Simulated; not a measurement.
System: K3Sb (P6₃/mmc, No. 194). Method: PBE0 (PAW).

Settings: plane-wave cutoff 500 eV, 4×4×2 k mesh (along the axes of the cell as run), gaussian smearing 0.02 eV, scalar-relativistic PAW data made under PBE.

Cell (relaxed with r²SCAN):

Space group P6₃/mmc (No. 194); a = 6.0716 Å, b = 6.0716 Å, c = 10.7621 Å, α = 90.00°, β = 90.00°, γ = 120.00°

| atom | site | symmetry | x | y | z |
|---|---|---|---|---|---|
| Sb | 2c | -6m2 | 0.3333 | 0.6667 | 0.2500 |
| K | 2b | -6m2 | 0.0000 | 0.0000 | 0.2500 |
| K | 4f | 3m. | 0.6667 | 0.3333 | 0.0827 |

Question: What does this level give for the band gap?

Answer: 
* **band gap**: 1.52 eV (on the SCF k mesh)

Spin–orbit coupling is not included; with these elements it can move the gap by several tenths of an eV or more.
